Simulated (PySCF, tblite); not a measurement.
# C2H11O3+, an ion with solvent molecules as drawn: NMR shifts, interaction energy, spin-spin couplings and core binding energies

What NMR shifts, interaction energy, spin-spin couplings and core binding energies should one expect for `[OH3+]` with 2 × `CO`?

Programs: tblite 0.8.0 and PySCF 2.14.0. All values are calculated, for the isolated system unless a continuum is named. Atoms count from 0, parts from 1.

## (1) The system as given

16 atoms, charge 1, multiplicity 1; geometry: parts in contact. Parts: 1 = atoms 0–3, `[OH3+]`, charge 1; 2 = atoms 4–9, `CO`, charge 0; 3 = atoms 10–15, `CO`, charge 0. In the given geometry H1 has moved to O5 of another part (1.07 Å), so values for the parts refer to these atom groups.

## (2) Search for minima with GFN2-xTB

The job: settings as JSON, then the geometry in Å.

```
{"job": {"kind": "dock", "xc": "GFN2-xTB", "basis": "xTB"}, "charge": 1, "multiplicity": 1, "parts": [{"atoms": "0-3", "charge": 1, "multiplicity": 1}, {"atoms": "4-9", "charge": 0, "multiplicity": 1}, {"atoms": "10-15", "charge": 0, "multiplicity": 1}]}
O      0.156236    -0.141132    -0.098731
H     -0.017798    -1.154346    -1.139847
H     -0.454958     0.598453    -0.017330
H      1.020092     0.183073     0.177572
C     -1.422421    -2.644580    -1.413816
O     -0.137715    -2.032957    -1.732666
H     -2.183286    -2.116093    -1.985083
H     -1.619466    -2.568182    -0.348175
H     -1.393752    -3.687395    -1.728546
H      0.579981    -2.665207    -1.534512
C     -2.182348    -6.571662    -2.752602
O     -1.314225    -5.445588    -2.833198
H     -3.192665    -6.271209    -3.033160
H     -2.190961    -6.900836    -1.717489
H     -1.851883    -7.405918    -3.371534
H     -0.757135    -5.557128    -3.605562
```

Level: GFN2-xTB search for minima from random contacts, gas phase.

On the command line:

```
$ OMP_NUM_THREADS=1 python cluster_run.py task.json out
```

One launch serves the whole session: the jobs run in the order shown.

The log of the run:

```text
step      E/eV     max force
  0    -587.98400    0.187
  1    -587.98732    0.152
  2    -587.99409    0.172
  3    -587.99566    0.143
  4    -587.99923    0.130
  5    -588.00167    0.170
  6    -588.00803    0.311
  7    -588.01502    0.346
  8    -588.02339    0.231
  9    -588.03030    0.200
 10    -588.03532    0.203
 11    -588.03983    0.335
 12    -588.04385    0.247
 13    -588.04670    0.114
 14    -588.04785    0.091
 15    -588.04985    0.138
 16    -588.05142    0.131
 17    -588.05272    0.108
 18    -588.05388    0.116
 19    -588.05545    0.132
 20    -588.05748    0.189
 21    -588.05990    0.173
 22    -588.06255    0.197
 23    -588.06567    0.180
 24    -588.06943    0.157
 25    -588.07389    0.225
 26    -588.07874    0.205
 27    -588.08303    0.291
 28    -588.08535    0.120
 29    -588.08659    0.088
 30    -588.08741    0.065
 31    -588.08842    0.123
 32    -588.08927    0.119
 33    -588.09041    0.082
 34    -588.09148    0.088
 35    -588.09305    0.103
 36    -588.09504    0.119
 37    -588.09711    0.129
 38    -588.09840    0.089
 39    -588.09911    0.054
 40    -588.09957    0.072
 41    -588.10001    0.098
 42    -588.10052    0.082
 43    -588.10125    0.055
 44    -588.10168    0.052
 45    -588.10229    0.072
 46    -588.10301    0.088
 47    -588.10373    0.064
 48    -588.10418    0.052
 49    -588.10444    0.046
 50    -588.10465    0.038
 51    -588.10485    0.038
 52    -588.10503    0.040
 53    -588.10518    0.028
 54    -588.10530    0.034
 55    -588.10543    0.029
 56    -588.10557    0.041
 57    -588.10572    0.035
 58    -588.10586    0.032
 59    -588.10603    0.028
 60    -588.10626    0.036
 61    -588.10659    0.053
 62    -588.10704    0.059
 63    -588.10761    0.052
 64    -588.10825    0.064
 65    -588.10879    0.065
 66    -588.10924    0.057
 67    -588.10972    0.057
 68    -588.11029    0.059
 69    -588.11085    0.061
 70    -588.11139    0.063
 71    -588.11197    0.074
 72    -588.11301    0.084
 73    -588.11501    0.117
 74    -588.11853    0.158
 75    -588.12220    0.246
 76    -588.12170    0.309
 77    -588.12913    0.303
 78    -588.12940    0.309
 79    -588.13413    0.114
 80    -588.13558    0.297
 81    -588.13994    0.133
 82    -588.14382    0.110
 83    -588.14876    0.131
 84    -588.15098    0.182
 85    -588.15490    0.209
 86    -588.16131    0.177
 87    -588.16331    0.555
 88    -588.17544    0.505
 89    -588.19325    0.352
 90    -588.20148    0.586
 91    -588.18508    1.224
 92    -588.24161    0.528
 93    -588.21098    1.325
 94    -588.27667    0.471
 95    -588.29746    0.563
 96    -588.33151    0.884
 97    -588.35974    0.736
 98    -588.40699    0.478
 99    -588.42656    0.316
100    -588.44520    0.310
101    -588.45676    0.247
102    -588.46805    0.322
103    -588.47367    0.236
104    -588.47869    0.175
105    -588.48207    0.182
106    -588.48533    0.166
107    -588.48927    0.128
108    -588.49184    0.139
109    -588.49497    0.141
110    -588.49798    0.107
111    -588.50063    0.078
112    -588.50248    0.090
113    -588.50429    0.109
114    -588.50692    0.132
115    -588.51050    0.152
116    -588.51452    0.154
117    -588.51840    0.186
118    -588.52272    0.220
119    -588.52805    0.197
120    -588.53548    0.232
121    -588.53110    0.807
122    -588.54232    0.138
123    -588.54471    0.127
124    -588.55061    0.170
125    -588.55307    0.121
126    -588.55590    0.107
127    -588.55718    0.096
128    -588.55956    0.118
129    -588.56164    0.122
130    -588.56302    0.145
131    -588.56444    0.074
132    -588.56561    0.082
133    -588.56645    0.082
134    -588.56722    0.058
135    -588.56766    0.052
136    -588.56796    0.039
137    -588.56829    0.045
138    -588.56886    0.057
139    -588.56984    0.082
140    -588.57129    0.107
141    -588.57296    0.124
142    -588.57450    0.128
143    -588.57586    0.110
144    -588.57745    0.089
145    -588.57940    0.098
146    -588.58102    0.099
147    -588.58215    0.079
148    -588.58261    0.110
149    -588.58334    0.055
150    -588.58388    0.050
151    -588.58446    0.042
152    -588.58471    0.032
153    -588.58487    0.035
154    -588.58503    0.031
155    -588.58525    0.049
156    -588.58556    0.061
157    -588.58597    0.054
158    -588.58636    0.050
159    -588.58668    0.047
160    -588.58695    0.050
161    -588.58723    0.056
162    -588.58748    0.053
163    -588.58765    0.025
164    -588.58775    0.024
165    -588.58780    0.017
166    -588.58784    0.016
167    -588.58789    0.020
168    -588.58796    0.028
169    -588.58805    0.032
170    -588.58817    0.025
171    -588.58830    0.027
172    -588.58847    0.031
173    -588.58867    0.039
174    -588.58890    0.042
175    -588.58909    0.029
176    -588.58926    0.027
177    -588.58941    0.029
178    -588.58955    0.031
179    -588.58967    0.021
180    -588.58976    0.028
181    -588.58987    0.035
182    -588.59002    0.038
183    -588.59019    0.039
184    -588.59032    0.029
185    -588.59039    0.021
186    -588.59045    0.018
187    -588.59050    0.017
188    -588.59055    0.014

distinct minima (kcal/mol above the one taken): 0.00 -0.42 0.41 1.06
by PBE0-D3(BJ)/def2-SVP single points: 0.00 0.33 0.75 2.35
binding energy -56.397 kcal/mol
```

The steps of the relaxation:

| step | energy from step 0 (eV) | largest force (eV/Å) |
| --- | --- | --- |
| 0 | 0.0000 | 0.1874 |
| 7 | -0.0310 | 0.3457 |
| 14 | -0.0639 | 0.0914 |
| 21 | -0.0759 | 0.1726 |
| 28 | -0.1013 | 0.1201 |
| 35 | -0.1090 | 0.1029 |
| 42 | -0.1165 | 0.0814 |
| 49 | -0.1204 | 0.0453 |
| 56 | -0.1216 | 0.0406 |
| 63 | -0.1236 | 0.0524 |
| 70 | -0.1274 | 0.0635 |
| 77 | -0.1451 | 0.3034 |
| 84 | -0.1670 | 0.1824 |
| 91 | -0.2011 | 1.2236 |
| 98 | -0.4230 | 0.4779 |
| 105 | -0.4981 | 0.1815 |
| 112 | -0.5185 | 0.0901 |
| 119 | -0.5440 | 0.1968 |
| 126 | -0.5719 | 0.1069 |
| 133 | -0.5824 | 0.0825 |
| 140 | -0.5873 | 0.1065 |
| 147 | -0.5981 | 0.0795 |
| 154 | -0.6010 | 0.0311 |
| 161 | -0.6032 | 0.0563 |
| 168 | -0.6040 | 0.0272 |
| 175 | -0.6051 | 0.0287 |
| 182 | -0.6060 | 0.0380 |
| 188 | -0.6065 | 0.0137 |

Distances of close pairs at the start and the end, largest changes first:

| bond | before (Å) | after (Å) | change (Å) |
| --- | --- | --- | --- |
| O5–H9 | 0.977 | 1.051 | +0.074 |
| H1–O5 | 1.067 | 1.030 | -0.037 |
| C4–O5 | 1.458 | 1.443 | -0.015 |
| O11–H15 | 0.959 | 0.965 | +0.006 |
| C10–O11 | 1.424 | 1.429 | +0.005 |
| C4–H7 | 1.086 | 1.089 | +0.003 |
| C10–H12 | 1.091 | 1.089 | -0.002 |
| C4–H8 | 1.090 | 1.088 | -0.002 |

The start already departs from the parts as drawn, at O0–H1, H1–O5.

Contacts between the parts in the structure taken on (a selection, picked against the atoms' radii; other short pairs can be missing):

| atoms | distance (Å) | kind (by distance and angle) | angle (°) |
| --- | --- | --- | --- |
| H1···O5 | 1.03 | bonding distance | – |
| H9···O11 | 1.48 | hydrogen bond | 177 |

Minima and a leading contact of each: 0.00 kcal/mol, H1···O5 1.03 Å (bond); -0.42 kcal/mol, H1···O5 1.03 Å (bond); 0.41 kcal/mol, H2···O5 1.03 Å (bond); 1.05 kcal/mol, H2···O5 1.44 Å (hydrogen bond).

## (3) Geometry optimisation at PBE0-D3(BJ)/def2-SVPD

The job: settings as JSON, then the geometry in Å.

```
{"job": {"xc": "PBE0", "basis": "def2-SVPD", "d3": "d3bj", "grid": 2, "kind": "geom", "shake": 0.01}, "charge": 1, "multiplicity": 1, "parts": [{"atoms": "0-3", "charge": 1, "multiplicity": 1}, {"atoms": "4-9", "charge": 0, "multiplicity": 1}, {"atoms": "10-15", "charge": 0, "multiplicity": 1}]}
O      0.656938    -2.007822    -0.400016
H     -0.482161    -2.137419    -1.442923
H      0.492119    -1.550615     0.437183
H      1.537708    -1.720881    -0.732818
C     -2.512467    -2.085154    -1.638070
O     -1.192867    -2.293670    -2.168066
H     -2.596067    -1.026504    -1.375101
H     -2.673766    -2.684990    -0.749911
H     -3.235232    -2.321520    -2.380955
H     -1.123187    -3.291580    -2.499107
C     -1.053808    -5.731989    -2.035021
O     -1.087850    -4.680741    -3.007636
H     -1.274776    -6.680907    -2.521119
H     -1.841967    -5.520479    -1.307667
H     -0.076601    -5.769082    -1.549187
H     -0.509773    -4.888667    -3.742119
```

The log of the run:

```text
step   0  E = -307.71179624  max force = 0.018898
step   1  E = -307.71561389  max force = 0.005186
step   2  E = -307.71566393  max force = 0.005023
step   3  E = -307.71598325  max force = 0.003796
step   4  E = -307.71593489  max force = 0.003919
step   5  E = -307.71613726  max force = 0.001742
step   6  E = -307.71624078  max force = 0.001207
step   7  E = -307.71634012  max force = 0.002065
step   8  E = -307.71646716  max force = 0.001608
step   9  E = -307.71660451  max force = 0.000856
step  10  E = -307.71669518  max force = 0.000797
step  11  E = -307.71673497  max force = 0.000539
step  12  E = -307.71675766  max force = 0.000533
step  13  E = -307.71680310  max force = 0.000661
step  14  E = -307.71684625  max force = 0.000777
step  15  E = -307.71688818  max force = 0.000895
step  16  E = -307.71691676  max force = 0.000515
step  17  E = -307.71693903  max force = 0.000430
step  18  E = -307.71695410  max force = 0.000605
step  19  E = -307.71696327  max force = 0.000484
step  20  E = -307.71696887  max force = 0.000290
optimisation converged
```

Wall time 5.4 min (1 thread of Arm Neoverse V2, shared host); peak memory 0.86 GiB.

Step by step: (the energy doesn't fall at every step)

| step | energy from step 0 (eV) | largest force component (eV/Å) |
| --- | --- | --- |
| 0 | 0.0000 | 0.9718 |
| 1 | -0.1039 | 0.2667 |
| 2 | -0.1052 | 0.2583 |
| 3 | -0.1139 | 0.1952 |
| 4 | -0.1126 | 0.2015 |
| 5 | -0.1181 | 0.0896 |
| 6 | -0.1209 | 0.0621 |
| 7 | -0.1236 | 0.1062 |
| 8 | -0.1271 | 0.0827 |
| 9 | -0.1308 | 0.0440 |
| 10 | -0.1333 | 0.0410 |
| 11 | -0.1344 | 0.0277 |
| 12 | -0.1350 | 0.0274 |
| 13 | -0.1362 | 0.0340 |
| 14 | -0.1374 | 0.0400 |
| 15 | -0.1386 | 0.0460 |
| 16 | -0.1393 | 0.0265 |
| 17 | -0.1399 | 0.0221 |
| 18 | -0.1404 | 0.0311 |
| 19 | -0.1406 | 0.0249 |
| 20 | -0.1408 | 0.0149 |

Distances of close pairs at the start and the end, largest changes first:

| bond | before (Å) | after (Å) | change (Å) |
| --- | --- | --- | --- |
| C4–H8 | 1.063 | 1.094 | +0.031 |
| O0–H3 | 0.984 | 0.963 | -0.021 |
| C4–H7 | 1.084 | 1.097 | +0.013 |
| H1–O5 | 1.027 | 1.017 | -0.010 |
| C10–H12 | 1.089 | 1.097 | +0.008 |
| C10–H14 | 1.092 | 1.098 | +0.006 |
| O0–H2 | 0.968 | 0.963 | -0.005 |
| O11–H15 | 0.958 | 0.963 | +0.005 |

The final coordinates are the input of the step that follows.

| at the end point | value |
| --- | --- |
| point group (found at 0.08 Å tolerance) | C1 |
| rotational constants (GHz, main isotopes) | 4.377, 1.710, 1.349 |

Contacts at the end point (a selection, picked against the atoms' radii; other short pairs can be missing):

| atoms | distance (Å) | kind (by distance and angle) | angle (°) |
| --- | --- | --- | --- |
| H1···O5 | 1.02 | bonding distance | – |
| H9···O11 | 1.40 | hydrogen bond | 176 |

Against the parts relaxed at this level the binding energy is -73.11 kcal/mol, without counterpoise. A hydrogen has moved between the parts, so this holds the energy of that transfer.

## (4) NMR shieldings: PBE0/pcSseg-1

The job: settings as JSON, then the geometry in Å.

```
{"job": {"kind": "nmr", "xc": "PBE0", "basis": "pcSseg-1"}, "charge": 1, "multiplicity": 1, "parts": [{"atoms": "0-3", "charge": 1, "multiplicity": 1}, {"atoms": "4-9", "charge": 0, "multiplicity": 1}, {"atoms": "10-15", "charge": 0, "multiplicity": 1}]}
O      0.591068    -1.663949    -0.393529
H     -0.445439    -2.192684    -1.349879
H      0.674225    -1.846065     0.547982
H      1.242424    -0.992523    -0.622627
C     -2.484068    -2.055632    -1.774300
O     -1.137931    -2.505586    -2.026162
H     -2.458606    -0.965610    -1.684819
H     -2.875281    -2.512787    -0.857531
H     -3.089236    -2.344768    -2.638348
H     -1.044566    -3.502504    -2.354639
C     -1.003058    -5.993304    -2.067823
O     -0.998632    -4.802677    -2.861349
H     -1.602898    -6.769741    -2.558206
H     -1.465905    -5.736348    -1.109009
H      0.020556    -6.352138    -1.899112
H     -0.676637    -4.963562    -3.754108
```

With the program's defaults for keys left out, this is: GIAO PBE0/pcSseg-1 NMR shielding, non-relativistic, gas phase.

The log of the run:

```text
coarse grid: 12256 points
cycle   1  E = -307.7283924203  dE =  4.410e-01  |g| = 7.543e-01  |ddm| = 2.951e+00
cycle   2  E = -307.6759475468  dE =  5.244e-02  |g| = 9.357e-01  |ddm| = 8.207e-01
cycle   3  E = -307.8203758228  dE = -1.444e-01  |g| = 6.334e-02  |ddm| = 5.061e-01
cycle   4  E = -307.8209810205  dE = -6.052e-04  |g| = 2.893e-02  |ddm| = 4.409e-02
cycle   5  E = -307.8211175684  dE = -1.365e-04  |g| = 6.622e-03  |ddm| = 1.652e-02
cycle   6  E = -307.8211244657  dE = -6.897e-06  |g| = 1.628e-03  |ddm| = 3.885e-03
final grid: 115136 points
cycle   7  E = -307.8775953973  dE = -4.209e-05  |g| = 9.843e-03  |ddm| = 1.676e-02
cycle   8  E = -307.8775842128  dE =  1.118e-05  |g| = 1.275e-02  |ddm| = 1.056e-02
cycle   9  E = -307.8776126475  dE = -2.843e-05  |g| = 6.779e-04  |ddm| = 6.125e-03
cycle  10  E = -307.8776127347  dE = -8.716e-08  |g| = 1.911e-04  |ddm| = 5.215e-04
cycle  11  E = -307.8776127417  dE = -7.027e-09  |g| = 4.979e-05  |ddm| = 1.262e-04
cycle  12  E = -307.8776127421  dE = -3.514e-10  |g| = 2.060e-05  |ddm| = 3.393e-05
converged SCF energy = -307.8776127421

GIAO shielding tensors (ppm)
atom      isotropic    diamagn.    paramagn.     s11        s22        s33       span
  0 O      321.258     389.850     -68.591    284.215    334.621    344.939     60.724
  1 H       19.183      29.534     -10.351      2.884      7.113     47.551     44.666
  2 H       28.587      32.740      -4.153     20.599     22.715     42.448     21.849
  3 H       28.527      32.735      -4.208     20.535     22.312     42.734     22.199
  4 C      130.152     246.120    -115.968     96.826    108.374    185.256     88.430
  5 O      305.064     396.286     -91.222    256.827    280.378    377.986    121.159
  6 H       27.160      31.087      -3.927     23.374     25.049     33.056      9.682
  7 H       27.473      29.416      -1.943     23.671     25.335     33.413      9.741
  8 H       27.221      26.312       0.909     23.620     25.215     32.828      9.208
  9 H       16.686      24.430      -7.743     -0.818      2.679     48.198     49.017
 10 C      129.390     236.260    -106.869     96.166    107.662    184.344     88.178
 11 O      323.784     402.039     -78.255    278.021    302.319    391.012    112.991
 12 H       27.080      19.414       7.666     23.104     24.812     33.323     10.220
 13 H       27.574      27.513       0.061     24.023     26.044     32.654      8.631
 14 H       27.319      24.700       2.618     23.356     25.123     33.477     10.122
 15 H       29.540      29.680      -0.140     19.419     25.793     43.408     23.989

== part 1 alone, relaxed ==
coarse grid: 2952 points
cycle   1  E = -76.5775437379  dE =  3.702e-01  |g| = 3.164e-01  |ddm| = 1.391e+00
cycle   2  E = -76.5802561675  dE = -2.712e-03  |g| = 3.031e-01  |ddm| = 2.794e-01
cycle   3  E = -76.5943486948  dE = -1.409e-02  |g| = 4.909e-02  |ddm| = 1.364e-01
cycle   4  E = -76.5947319433  dE = -3.832e-04  |g| = 3.707e-03  |ddm| = 1.994e-02
cycle   5  E = -76.5947339253  dE = -1.982e-06  |g| = 2.252e-04  |ddm| = 1.589e-03
final grid: 27328 points
cycle   6  E = -76.6075920581  dE = -9.489e-06  |g| = 1.397e-03  |ddm| = 5.495e-03
cycle   7  E = -76.6075919780  dE =  8.015e-08  |g| = 1.504e-03  |ddm| = 1.076e-03
cycle   8  E = -76.6075923275  dE = -3.495e-07  |g| = 1.326e-04  |ddm| = 6.317e-04
cycle   9  E = -76.6075923303  dE = -2.815e-09  |g| = 1.072e-05  |ddm| = 5.314e-05
cycle  10  E = -76.6075923303  dE = -1.967e-11  |g| = 1.288e-06  |ddm| = 6.077e-06
converged SCF energy = -76.6075923303

GIAO shielding tensors (ppm)
atom      isotropic    diamagn.    paramagn.     s11        s22        s33       span
  0 O      299.665     380.720     -81.055    266.198    316.395    316.400     50.202
  1 H       23.854      24.650      -0.796     16.719     17.388     37.454     20.735
  2 H       23.854      24.650      -0.796     16.719     17.388     37.454     20.735
  3 H       23.854      24.650      -0.797     16.719     17.388     37.455     20.735

== part 2 alone, relaxed ==
coarse grid: 4656 points
cycle   1  E = -115.4933299759  dE =  6.737e-02  |g| = 5.760e-01  |ddm| = 1.843e+00
cycle   2  E = -115.4439546068  dE =  4.938e-02  |g| = 7.902e-01  |ddm| = 8.373e-01
cycle   3  E = -115.5528133952  dE = -1.089e-01  |g| = 4.080e-02  |ddm| = 5.023e-01
cycle   4  E = -115.5530828908  dE = -2.695e-04  |g| = 1.624e-02  |ddm| = 2.939e-02
cycle   5  E = -115.5531417851  dE = -5.889e-05  |g| = 3.825e-03  |ddm| = 1.228e-02
cycle   6  E = -115.5531449456  dE = -3.161e-06  |g| = 2.055e-04  |ddm| = 2.384e-03
final grid: 43904 points
cycle   7  E = -115.5749045997  dE = -9.165e-06  |g| = 7.065e-03  |ddm| = 1.027e-02
cycle   8  E = -115.5748979901  dE =  6.610e-06  |g| = 9.348e-03  |ddm| = 8.067e-03
cycle   9  E = -115.5749140715  dE = -1.608e-05  |g| = 5.983e-04  |ddm| = 4.652e-03
cycle  10  E = -115.5749141434  dE = -7.192e-08  |g| = 7.427e-05  |ddm| = 4.333e-04
cycle  11  E = -115.5749141445  dE = -1.156e-09  |g| = 8.685e-06  |ddm| = 5.071e-05
cycle  12  E = -115.5749141445  dE = -1.441e-11  |g| = 1.391e-06  |ddm| = 7.942e-06
converged SCF energy = -115.5749141445

GIAO shielding tensors (ppm)
atom      isotropic    diamagn.    paramagn.     s11        s22        s33       span
  0 C      131.580     243.706    -112.127    102.662    110.738    181.338     78.676
  1 O      332.012     386.629     -54.617    287.414    310.779    397.842    110.428
  2 H       27.751      29.041      -1.290     23.892     25.900     33.461      9.569
  3 H       27.778      28.442      -0.663     24.676     25.717     32.942      8.266
  4 H       27.752      29.034      -1.282     23.894     25.900     33.461      9.567
  5 H       32.067      31.631       0.436     22.784     29.131     44.285     21.502
```

Run time: 12 s. Hardware: 1 thread of Arm Neoverse V2, shared host; peak memory 0.72 GiB.

No reference compound was run at this level, so shieldings alone are listed. Each atom is listed at this fixed geometry, with no averaging over motion; a spectrum would average atoms that exchange fast.

| atoms | σ (ppm) |
| --- | --- |
| C10 | 129.4 |
| C4 | 130.2 |
| H9 | 16.69 |
| H1 | 19.18 |
| H12 | 27.08 |
| H6 | 27.16 |
| H8 | 27.22 |
| H14 | 27.32 |
| H7 | 27.47 |
| H13 | 27.57 |
| H3 | 28.53 |
| H2 | 28.59 |
| H15 | 29.54 |
| O5 | 305.1 |
| O0 | 321.3 |
| O11 | 323.8 |

Charges from the same density, by scheme (e):

| atoms | Mulliken | IAO | Hirshfeld | ESP fit |
| --- | --- | --- | --- | --- |
| O0 | -0.45 | -0.64 | -0.20 | -1.06 |
| C4 | -0.06 | -0.22 | 0.01 | -0.10 |
| O5 | -0.38 | -0.40 | -0.06 | -0.50 |
| C10 | -0.05 | -0.21 | -0.01 | -0.16 |
| O11 | -0.51 | -0.48 | -0.12 | -0.46 |

Mayer bond orders: C4–O5 0.80, C10–O11 0.83.

[end of part 1 of 3]
